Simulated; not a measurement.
The same path of C2H4ClN (8 atoms, charge 0, multiplicity 1) was run 3 times with different band settings. The coordinate that changes most is the dihedral N1–C2–C3–Cl4.

Method: RKS PBE-D4/def2-SVP.

Relaxed end points:

```xyz
8
Properties=species:S:1:pos:R:3
N -0.672 1.539 -0.221
C 0.075 0.704 0.385
C 0.322 -0.757 0.070
Cl -0.590 -1.334 -1.363
H -1.127 1.054 -1.022
H 0.646 1.052 1.277
H 0.035 -1.388 0.937
H 1.403 -0.928 -0.119
```

```xyz
8
Properties=species:S:1:pos:R:3
N -0.759 1.539 0.211
C 0.216 0.742 -0.007
C 0.190 -0.766 0.035
Cl 0.897 -1.457 -1.477
H -1.625 0.998 0.405
H 1.211 1.181 -0.244
H -0.844 -1.151 0.142
H 0.806 -1.143 0.878
```

Common settings: movable images 9; spring 5.0 eV/Å²; start path through a guess of the saddle point; force threshold 0.05 eV/Å; iteration limit 60; end points relaxed.

| run | climbing image | optimiser | largest step |
| --- | --- | --- | --- |
| 1 | yes | quadratic models (default) | default |
| 2 | from the first iteration | fire | default |
| 3 | yes | fire | 0.5 Å |

What does each run give, and how far can it be trusted?

Run 1: converged after 7 iterations, highest image 0.192 eV above the first end. A vibrational analysis at the climbing image gives one clearly imaginary mode, 142i cm⁻¹: a first-order saddle point.
Run 2: converged after 32 iterations, highest image 0.192 eV above the first end. Another band between the same ends (9 images) ends at a top of the same energy, where a vibrational analysis finds 1 clearly imaginary mode.
Run 3: converged after 32 iterations, highest image 0.192 eV above the first end. Another band between the same ends (9 images) ends at a top of the same energy, where a vibrational analysis finds 1 clearly imaginary mode.

Wall-clock times: PBE-D4/def2-SVP relaxation (2 runs, 8 atoms), 22 to 24 s each; PBE-D4/def2-SVP vibrational analysis, 75 s; PBE-D4/def2-SVP path search (3 runs, 8 atoms), 2.8 to 10 min each. They ran on one thread of Intel Xeon at 2.7 GHz. Launch command: `dft run input.yaml --threads 1 --pin off --max-ram 2048MiB --backend cpu --events-out ev --progress --plain --runs-dir out`. The times give a sense of scale, and aren't a controlled comparison. The hosts were shared with other jobs. The program was a development build.
